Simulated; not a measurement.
Species: C2H4N (charge -1, singlet). It need not be the lowest isomer of its formula. Whether it binds its extra electron was not tested at this geometry. 
Geometry from a B3LYP-D3(BJ)/def2-TZVP optimisation:
```
C
H 1 1.0952
H 1 1.0990 2 111.06
N 1 1.4764 2 115.18 3 134.32
H 4 1.0256 1 105.71 2 -142.61
C 1 1.5045 2 120.06 3 -153.26
H 6 1.1126 1 106.11 2 154.57
```
Charge -1, spin multiplicity 1.

Basis-set convergence of Hartree-Fock and MP2 correlation energies (hartree) with the program. Valence correlation only, unless marked. Spin-orbit coupling is left out. Non-relativistic.

```csv
basis,functions,E(HF),"E(corr, MP2)"
aug-cc-pVDZ,105,-132.37715,-0.48742
aug-cc-pVTZ,230,___,___
```

Fill in the missing entries.


- aug-cc-pVTZ, E(HF): -132.40622
- aug-cc-pVTZ, E(corr, MP2): -0.58031
